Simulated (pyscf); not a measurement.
One four-centre exchange on the singlet surface with elements of a group swapped. ωB97M-D3(BJ)/def2-TZVP, kcal/mol, from the separated reactants. Optimised with ωB97X-D3(BJ)/def2-SVP in PySCF.

```csv
step,barrier,reaction energy,imaginary mode (i cm⁻¹)
HO–Al(OH)–SH + H₂O → HO–Al(OH)–OH + H₂S,-7.5,-6.6,870
HO–In(OH)–SH + H₂O → HO–In(OH)–OH + H₂S,___,___,460
HO–Ga(OH)–SH + H₂O → HO–Ga(OH)–OH + H₂S,6.4,+7.0,784
```

Question: What belongs in the gaps?

Answer: 
- HO–In(OH)–SH + H₂O → HO–In(OH)–OH + H₂S, barrier: 8.3
- HO–In(OH)–SH + H₂O → HO–In(OH)–OH + H₂S, reaction energy: +16.3

Row 1: On the reactant side the descent ends in an adduct with a Al–O contact, 24.0 kcal/mol under the separated species and 15.5 kcal/mol under the saddle at ωB97X-D3(BJ)/def2-TZVP. On the product side the descent ends in an adduct with a Al–S contact, 14.0 kcal/mol under the separated species and 9.2 kcal/mol under the saddle at ωB97X-D3(BJ)/def2-TZVP. Row 2: On the reactant side the descent ends in an adduct with a In–O contact (not fully relaxed), 17.8 kcal/mol under the separated species and 24.5 kcal/mol under the saddle at ωB97X-D3(BJ)/def2-TZVP. On the product side the descent ends in an adduct with a In–S contact, 16.8 kcal/mol under the separated species and 3.9 kcal/mol under the saddle at ωB97X-D3(BJ)/def2-TZVP. Row 3: On the reactant side the descent ends in an adduct with a Ga–O contact, 17.2 kcal/mol under the separated species and 22.2 kcal/mol under the saddle at ωB97X-D3(BJ)/def2-TZVP. On the product side the descent ends in an adduct with a Ga–S contact, 12.6 kcal/mol under the separated species and 8.2 kcal/mol under the saddle at ωB97X-D3(BJ)/def2-TZVP. Each row is the saddle that its search found. Elements up to Kr have no core potential and no relativistic terms here. Elements past Kr carry the def2 core potentials, without spin-orbit coupling.
